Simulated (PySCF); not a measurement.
Frontier levels across methods

Cyanoketene, C3HNO.
Cartesian coordinates in Å at the PBE0-D3(BJ)/def2-SVP level; atoms count from 1:
```xyz
6
C3HNO angstrom
N      2.2063   -0.7667   -0.0725
C      1.1637   -0.2651    0.0199
C     -0.1009    0.3597    0.1366
C     -1.2300   -0.3010   -0.1040
O     -2.2176   -0.8559   -0.3082
H     -0.1867    1.4102    0.4322
```

Basis pcSseg-2 throughout (PySCF), one geometry. Isolated species at its PBE0-D3(BJ)/def2-SVP geometry, gas phase.

**Question.** How do the orbital energies, the gap and the dipole change with the method?

**Answer.** 
```csv
method,kind,HOMO (eV),LUMO (eV),gap (eV),μ (D),SCF cycles
BLYP,GGA,-6.59,-3.29,3.30,3.70,17
B97-D,GGA,-6.70,-3.32,3.38,3.70,17
OPBE,GGA,-6.71,-3.32,3.39,3.69,18
PBE,GGA,-6.73,-3.41,3.32,3.71,16
KT2,GGA,-6.74,-3.36,3.39,3.64,16
KT3,GGA,-6.77,-3.36,3.41,3.62,18
BP86,GGA,-6.82,-3.49,3.33,3.72,16
LDA,LDA,-6.95,-3.68,3.26,3.77,15
B97-2,global hybrid,-7.66,-2.36,5.31,3.72,14
B3LYP,global hybrid,-7.70,-2.55,5.15,3.73,15
PBE0,global hybrid,-7.91,-2.28,5.64,3.74,14
mPW1PW91,global hybrid,-7.94,-2.30,5.64,3.73,14
BHandHLYP,global hybrid,-8.99,-1.04,7.95,3.75,14
CAM-B3LYP,range-separated hybrid,-9.21,-1.06,8.15,3.75,15
wB97X-D,range-separated hybrid,-9.69,-0.37,9.31,3.75,15
LC-wPBE,range-separated hybrid,-10.50,0.21,10.71,3.78,15
HF,Hartree–Fock,-10.62,1.87,12.48,3.80,12
```

The HOMO spans 4.02 eV, from BLYP down to HF, and the gap runs from 3.26 eV (LDA) to 12.48 eV (HF). Over the methods BLYP (0 %), B97-D (0 %), OPBE (0 %), PBE (0 %), KT2 (0 %), KT3 (0 %), BP86 (0 %), LDA (0 %), B97-2 (21 %), B3LYP (20 %), PBE0 (25 %), mPW1PW91 (25 %), BHandHLYP (50 %), HF (100 %), a straight line through the gap against the share of exact exchange rises by 0.91 eV for each 10 % (correlation coefficient 1.000). The dipole ranges from 3.62 D (KT3) to 3.80 D (HF). This basis has no diffuse functions.

The vertical ΔSCF ionisation energy at B3LYP/def2-SVPD is 10.26 eV; −ε(HOMO) comes closest to it with LC-wPBE (10.50 eV).

Run times: 17 timed runs behind this (inputs of 6 atoms) took 5 to 18 s of wall time each (median 13 s), on one thread of Arm Neoverse V1 (where recorded). Among them: HF/pcSseg-2 NMR shielding, 5 s; PBE0/pcSseg-2 NMR shielding, 9.4 s; wB97X-D/pcSseg-2 NMR shielding, 12 s; PBE/pcSseg-2 NMR shielding, 15 s; BLYP/pcSseg-2 NMR shielding, 16 s; LC-wPBE/pcSseg-2 NMR shielding, 18 s. The times give a sense of scale, and aren't a controlled comparison. Some hosts were shared with other jobs, which can slow a run.
